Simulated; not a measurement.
Input (CCSDT/cc-pVDZ):

Input:
```yaml
crystal:
  periodic: [false, false, false]
  atoms:
    - {symbol: C, position_ang: [-0.00000000, -0.00000000, -0.63014053]}
    - {symbol: N, position_ang: [0.00000000, 0.00000000, 0.54012046]}
basis:
  gaussian:
    orbitals: cc-pVDZ
total_charge: -1
magnetization: {spin_polarized: false}
correlation: {method: ccsdt, electrons: outside_noble_gas}
```

Output:

```
WARN dft: RAYON_NUM_THREADS=1 ignored (pool sized by the plan → 1); use --threads N
Functional definition: HF
integrals: 0.01 GiB planned
490 factors; integrals over basis functions are off by at most 1.4e-7 eV
mean field: 0.05 GiB planned
mean field evaluation 1: about -2510.9738 eV, gradient 1.4e1 eV
mean field evaluation 2: about -2510.9779 eV, gradient 1.4e1 eV
mean field evaluation 4: about -2511.5635 eV, gradient 2.0e0 eV
mean field evaluation 8: about -2511.5729 eV, gradient 1.2e-5 eV
mean field evaluation 16: about -2511.5679 eV, gradient 6.4e-2 eV
mean field -2511.57289906 eV, -92.2986016354 hartree, gradient 1.6e-6 eV, S^2 0.000000; 0 other end points of the search recorded, 0 dependent functions left out
2 core orbitals not correlated
reference -2511.57289906 eV, -92.2986016354 hartree; 5, 5 occupied and 21, 21 virtual orbitals, 490 factors
second order -7.44161877 eV of doubles, -0.00000000 eV of singles
coupled cluster: 0.07 GiB planned
cycle   1  -7.35235473 eV  change    8.9e-2 eV  update   8.9e-2
cycle   2  -7.76722470 eV  change   -4.1e-1 eV  update   4.1e-2
cycle   3  -7.98448344 eV  change   -2.2e-1 eV  update   1.6e-2
cycle   4  -7.97213830 eV  change    1.2e-2 eV  update   4.9e-3
cycle   5  -7.96873639 eV  change    3.4e-3 eV  update   2.3e-3
cycle   6  -7.97311576 eV  change   -4.4e-3 eV  update   6.7e-4
cycle   7  -7.97297174 eV  change    1.4e-4 eV  update   2.3e-4
cycle   8  -7.97275314 eV  change    2.2e-4 eV  update   5.8e-5
cycle   9  -7.97276828 eV  change   -1.5e-5 eV  update   1.7e-5
cycle  10  -7.97276381 eV  change    4.5e-6 eV  update   4.7e-6
cycle  11  -7.97276771 eV  change   -3.9e-6 eV  update   1.8e-6
cycle  12  -7.97277067 eV  change   -3.0e-6 eV  update   6.4e-7
cycle  13  -7.97277125 eV  change   -5.8e-7 eV  update   2.1e-7
Total energy: -2519.54567032 eV, -92.5915955747 hartree
```
